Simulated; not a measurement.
Input file:

```yaml
crystal:
  periodic: [false, false, false]
  atoms:
    - {symbol: Zr, position_ang: [0.003878, 0.030945, 0.000472]}
    - {symbol: H, position_ang: [0.301568, -0.643432, -1.740095]}
    - {symbol: H, position_ang: [0.378188, -0.675856, 1.756047]}
    - {symbol: H, position_ang: [-0.463831, -0.731126, -1.730061]}
    - {symbol: H, position_ang: [-0.566890, -0.750259, 1.671378]}
basis:
  gaussian: {orbitals: def2-SVP}
magnetization: {spin_polarized: false, initial_magnetization: 2}
correlation: {method: ccsd_t, electrons: outside_noble_gas}
accuracy: high
```

```sh
$ dft run in.yaml --threads 1 --pin off --events-out ev --progress --plain --max-ram 2393MiB
```

(1) Roughly how long does this take on 1 thread of Arm Neoverse V1, shared host, and how much host memory?

```
1127 factors; integrals over basis functions are off by at most 2.9e-9 eV
mean field evaluation 1: about -1321.5005 eV, gradient 1.2e1 eV
mean field evaluation 2: about -1321.5066 eV, gradient 1.2e1 eV
mean field evaluation 4: about -1322.6295 eV, gradient 1.9e0 eV
mean field evaluation 8: about -1322.7298 eV, gradient 3.0e-1 eV
mean field evaluation 16: about -1322.8417 eV, gradient 1.2e0 eV
mean field evaluation 32: about -1322.1935 eV, gradient 1.5e0 eV
mean field evaluation 64: about -1322.7485 eV, gradient 5.2e-1 eV
mean field evaluation 96: about -1323.1828 eV, gradient 5.4e-2 eV
mean field evaluation 128: about -1322.2820 eV, gradient 1.2e0 eV
mean field evaluation 160: about -1322.7323 eV, gradient 5.7e-2 eV
...
cycle  27  -4.02847764 eV  change   9.6e-12 eV  update   8.9e-9
cycle  28  -4.02847764 eV  change  -8.9e-10 eV  update   7.4e-9
cycle  29  -4.02847764 eV  change   -1.1e-9 eV  update   6.1e-9
cycle  30  -4.02847765 eV  change  -9.9e-10 eV  update   4.7e-9
cycle  31  -4.02847765 eV  change   -1.5e-9 eV  update   3.8e-9
cycle  32  -4.02847765 eV  change  -9.3e-10 eV  update   3.0e-9
cycle  33  -4.02847765 eV  change   3.3e-10 eV  update   2.2e-9
cycle  34  -4.02847765 eV  change   6.0e-10 eV  update   1.4e-9
cycle  35  -4.02847765 eV  change   2.9e-10 eV  update   1.0e-9
cycle  36  -4.02847765 eV  change   2.1e-12 eV  update  7.4e-10
perturbative correction -0.12419208 eV, -0.0045639748 hartree
Total energy: -1327.33565090 eV, -48.7786854702 hartree
```

## Answers

(1) 40 s wall and 0.25 GiB.
